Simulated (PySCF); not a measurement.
Protons, H atoms and electrons added to or taken from C=CC#N. Isolated molecules, 0 K electronic values unless said otherwise. One relaxed conformer stands for each flexible species; it need not be the lowest. Strings in code marks are SMILES.

The HOMO from two functionals at the same geometries (r2SCAN-D4/def2-TZVP), both in PySCF: PBE-D3(BJ)/def2-TZVP and r2SCAN-D4/def2-TZVP. 

```csv
species,PBE-D3(BJ)/def2-TZVP (eV),r2SCAN-D4/def2-TZVP (eV)
neutral parent (`C=CC#N`),-7.32,-7.53
proton added at C1 (`[CH+](C)C#N` (not the most basic site)),-15.07,-15.35
proton added at N4 (`C=CC#[NH+]`),-13.35,-13.54
```

Over these rows, drawn at random from the members with no instability flagged (it was tested for open shells, ions and some series alone), PBE minus r2SCAN-D4: mean +0.23 eV, from +0.19 eV to +0.28 eV.
